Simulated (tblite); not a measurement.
CHO, charge -1, singlet, at the geometry of the source list; GFN1-xTB (tblite).

Input for tblite:
```
$ tblite run mol.xyz --method gfn1 --charge -1 --spin 0 --etemp 2000 --json tblite.json --no-restart

# file mol.xyz
3

O      0.00000000     0.31146300     1.00926000
C      0.00000000     0.31146300    -0.21085500
H      0.00000000    -0.62292700    -0.79840500
```

It wrote (shortened):

```
xTB calculator
 | screened Coulomb repulsion
 | Coulomb electrostatics
 |  * isotropic Klopman-Ohno-Mataga-Nishimoto electrostatics
 |  * onsite third-order electrostatics
 | DFT-D3(BJ) dispersion correction

halogen bonding energy    0.0000000000000E+00 Eh
repulsion energy          5.1187602545335E-02 Eh
dispersion energy        -2.6248619169872E-04 Eh
number of electrons       1.2000000000000E+01 e
integral cutoff           1.9731147476801E+01 bohr

------------------------------------------------------------
  cycle        total energy    energy error   density error
------------------------------------------------------------
      1     -7.342392805812  -7.3933179E+00   6.2846151E-01
      2     -7.412371062485  -6.9978257E-02   3.4284649E-01
      3     -7.413171130279  -8.0006779E-04   1.4686417E-01
      4     -7.413357366307  -1.8623603E-04   2.0299149E-02
      5     -7.413498442275  -1.4107597E-04   5.8210099E-03
      6     -7.413516066251  -1.7623976E-05   6.6279467E-04
      7     -7.413516245949  -1.7969805E-07   1.1446201E-04
      8     -7.413516250088  -4.1390971E-09   4.3209622E-05
      9     -7.413516250783  -6.9423045E-10   1.6221158E-07
------------------------------------------------------------

electronic energy        -7.4644413671362E+00 Eh
total energy             -7.4135162507825E+00 Eh

Post processing:
 | Mayer-Wiberg bond orders

[Info] JSON dump of results written to 'tblite.json'
```
